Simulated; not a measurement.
Computed with an electronic-structure code on PBE0-D4/def2-TZVP structures; ΔE is electronic, products minus reactants. CCSD(T)/CBS is the MP2 limit (def2-TZVPP, def2-QZVPP) plus CCSD(T) − MP2 in def2-TZVPP, frozen cores. Functionals use def2-TZVPP. B3LYP here is the variant with VWN-RPA as its local correlation; programs differ in this.

`C#CC(C)(F)Cl` → `FC1=CCC1Cl`  (isomerisation)

```json
{"level": "PBE-D4", "ΔE (kJ/mol)": "-54.4", "difference from CCSD(T)/CBS": "-22.4"}
{"level": "r2SCAN-D4", "ΔE (kJ/mol)": "-41.5", "difference from CCSD(T)/CBS": "-9.5"}
{"level": "PBE0-D4", "ΔE (kJ/mol)": "-61.2", "difference from CCSD(T)/CBS": "-29.2"}
{"level": "B3LYP-D4", "ΔE (kJ/mol)": "-31.8", "difference from CCSD(T)/CBS": "0.2"}
{"level": "ωB97X-V", "ΔE (kJ/mol)": "-48.0", "difference from CCSD(T)/CBS": "-16.0"}
{"level": "ωB97M-V", "ΔE (kJ/mol)": "-38.8", "difference from CCSD(T)/CBS": "-6.8"}
{"level": "B2PLYP", "ΔE (kJ/mol)": "-26.3", "difference from CCSD(T)/CBS": "5.7"}
{"level": "PBE", "ΔE (kJ/mol)": "-53.6", "difference from CCSD(T)/CBS": "-21.6"}
{"level": "r2SCAN", "ΔE (kJ/mol)": "-41.5", "difference from CCSD(T)/CBS": "-9.5"}
{"level": "PBE0", "ΔE (kJ/mol)": "-60.7", "difference from CCSD(T)/CBS": "-28.7"}
{"level": "B3LYP", "ΔE (kJ/mol)": "-30.5", "difference from CCSD(T)/CBS": "1.5"}
{"level": "HF/def2-TZVPP", "ΔE (kJ/mol)": "-25.4", "difference from CCSD(T)/CBS": "6.6"}
{"level": "MP2/def2-TZVPP", "ΔE (kJ/mol)": "-28.0", "difference from CCSD(T)/CBS": "4.0"}
{"level": "SCS-MP2/def2-TZVPP", "ΔE (kJ/mol)": "-24.3", "difference from CCSD(T)/CBS": "7.7"}
{"level": "CCSD/def2-TZVPP", "ΔE (kJ/mol)": "-32.1", "difference from CCSD(T)/CBS": "-0.1"}
{"level": "CCSD(T)/def2-TZVPP", "ΔE (kJ/mol)": "-31.8", "difference from CCSD(T)/CBS": "0.2"}
{"level": "HF/def2-QZVPP", "ΔE (kJ/mol)": "-26.2", "difference from CCSD(T)/CBS": "5.8"}
{"level": "MP2/def2-QZVPP", "ΔE (kJ/mol)": "-28.3", "difference from CCSD(T)/CBS": "3.7"}
{"level": "SCS-MP2/def2-QZVPP", "ΔE (kJ/mol)": "-24.7", "difference from CCSD(T)/CBS": "7.3"}
{"level": "HF/CBS(def2)", "ΔE (kJ/mol)": "-26.3", "difference from CCSD(T)/CBS": "5.7"}
{"level": "MP2/CBS(def2)", "ΔE (kJ/mol)": "-28.1", "difference from CCSD(T)/CBS": "3.9"}
{"level": "CCSD/CBS(def2)", "ΔE (kJ/mol)": "-32.3", "difference from CCSD(T)/CBS": "-0.3"}
{"level": "CCSD(T)/CBS", "ΔE (kJ/mol)": "-32.0", "difference from CCSD(T)/CBS": "0"}
```

Largest T1 diagnostic among the species: 0.011.

From PBE to PBE0 (25 % exact exchange), in def2-TZVPP and without D4, ΔE moves by −7.0 kJ/mol.

CCSD(T)/CBS has its own doubt, a few kJ/mol and more with outer-core shells, so smaller differences from it don't rank the levels.

Wall times of runs on species here (10 atoms): PBE-D4/def2-TZVPP single point (2 runs), 1.7 to 2.4 s each; r2SCAN-D4/def2-TZVPP single point (2 runs), 2.5 to 4.6 s each; B97M-V/def2-TZVPP single point, 4.1 s; wB97M-V/def2-TZVPP single point (2 runs), 6 to 11 s each; PBE0-D4/def2-TZVP relaxation (2 runs), 14 to 34 s each; CCSD(T)/def2-TZVPP single point (2 runs), 50 s to 3 min each. They ran on 4 threads of Arm Neoverse V1 or Intel Xeon 6975P-C. The hosts were shared with other jobs. The program was a development build.
